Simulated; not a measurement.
`CCCl` + `NC=O` → `NC(=O)CCl` + CH₄  (formal exchange of groups at a C–C bond)

Program: an electronic-structure code. Geometries: PBE0-D4/def2-TZVP. ΔE: electronic, gas phase. CCSD(T)/CBS adds triple-zeta CCSD(T) − MP2 to the extrapolated MP2 energy (def2 sets, frozen cores). This one scheme is used for every species. Functionals use def2-TZVPP. HSE06 is defined as in plane-wave codes. One conformer a species, not always the lowest.

```csv
level,ΔE (kJ/mol)
PBE-D4,-27.8
revPBE-D4,-28.0
B97M-V,-29.8
HSE06-D4,-26.6
PBE0,-24.3
r2SCANh,-28.7
CAM-B3LYP,-23.9
CCSD/def2-TZVPP,-22.3
```

(1) What does CCSD(T)/CBS give? (Best estimate.)

(2) What do rigid-rotor, harmonic-oscillator terms from PBE0-D4/def2-TZVP frequencies (298.15 K, 1 bar) make of the CCSD(T)/CBS value? (Estimate.)

Largest T1 diagnostic among the species: 0.016.

Results:

(1) The calculation gave: -24.5 kJ/mol. The listed levels differ from it by -3.3, -3.5, -5.3, -2.1, 0.2, -4.2, 0.6, 2.2 kJ/mol.

(2) The calculation gave: ΔZPE = -4.9 kJ/mol, ΔH = -27.5 kJ/mol, ΔS = -26 J/(mol·K), ΔG = -19.8 kJ/mol.

The D4 term adds −4.5 kJ/mol with B3LYP and −2.5 kJ/mol with PBE0; it sums over pairs of atoms, weighted by their polarisabilities, and B3LYP, whose exchange is more repulsive, gets the larger term. In def2-TZVPP, CCSD(T) changes the Hartree–Fock value by −8.3 kJ/mol (the triples alone add −2.3 kJ/mol) and MP2 changes it by −9.3 kJ/mol. Leaving LDA and LC-ωPBE aside and taking each functional with its dispersion term where it has one, the values, not all of them listed here, spread over 7.1 kJ/mol, from r2SCAN-D4 to B2PLYP. LDA lies −9.4 kJ/mol from PBE without D4.

B3LYP here is the variant with VWN-RPA as its local correlation; programs differ in this.

CCSD(T)/CBS has its own doubt, a few kJ/mol and more with outer-core shells, so smaller differences from it don't rank the levels.

Wall times of runs on species here (5 to 9 atoms): revPBE-D4/def2-TZVPP single point (4 runs), 0.25 to 3.2 s each; PBE0-D4/def2-TZVPP single point (4 runs), 0.25 to 4.4 s each; LC-wPBE/def2-TZVPP single point (3 runs), 0.45 to 4 s each; B97M-V/def2-TZVPP single point (4 runs), 0.85 to 15 s each; PBE0-D4/def2-TZVP relaxation (4 runs), 0.85 to 42 s each; PBE0-D4/def2-TZVP vibrational analysis (4 runs), 1.7 s to 3.4 min each. They ran on 2 to 4 threads of AMD EPYC 9R45 or Arm Neoverse V1 (where recorded). Some hosts were shared, and the program was a development build.
